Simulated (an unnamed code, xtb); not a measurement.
## Group exchange: CH4S + C3H4S → CH4S2 + C3H4

Species: CH4S (methanethiol) `CS`, singlet; C3H4S `C#CCS`, singlet; CH4S2 (methyl hydrodisulfide) `CSS`, singlet; C3H4 (propyne) `C#CC`, singlet. The partners trade H for SH: S–H and C–SH bonds give way to S–SH and C–H.

Shapes, held fixed at every level: PBE0-D4/def2-TZVP. Flexible molecules stand in one conformer, not always the lowest. Programs: unnamed code, xtb 6.7.1. The zero-point and thermal change to 298 K, harmonic and unscaled (PBE0-D4/def2-TZVP), is +4.2 kJ/mol.

```csv
level,kind,ΔH(298 K) (kJ/mol),less CCSD(T)/CBS estimate
GFN0-xTB,semi-empirical,-69.2,-35.4
HF/def2-SVP,Hartree–Fock,-19.8,+14.0
r2SCAN-D4/def2-TZVPP,meta-GGA,-42.1,-8.3
BHLYP-D4/def2-TZVPP,global hybrid,-36.4,-2.6
wB97M-V/def2-TZVPP,range-separated hybrid,-35.8,-2.0
B2PLYP/def2-TZVPP,double hybrid,-35.4,-1.6
CCSD/def2-SVP,coupled cluster or CI,-14.2,+19.6
CCSD(T)/def2-TZVPP,coupled cluster or CI,-27.8,+6.0
CCSD(T)/CBS estimate,coupled cluster or CI,-33.8,0.0
```

The highest level, CCSD(T)/CBS estimate, gives ΔH(298 K) = -33.8 kJ/mol; the levels span -69.2 to -14.2. The column of differences is taken from that level and isn't an error. No measured value is set beside it here. The CBS estimate extrapolates MP2 from def2-TZVPP and def2-QZVPP and adds CCSD(T) − MP2 in the triple-zeta set, cores frozen.

The unnamed code was a development build.
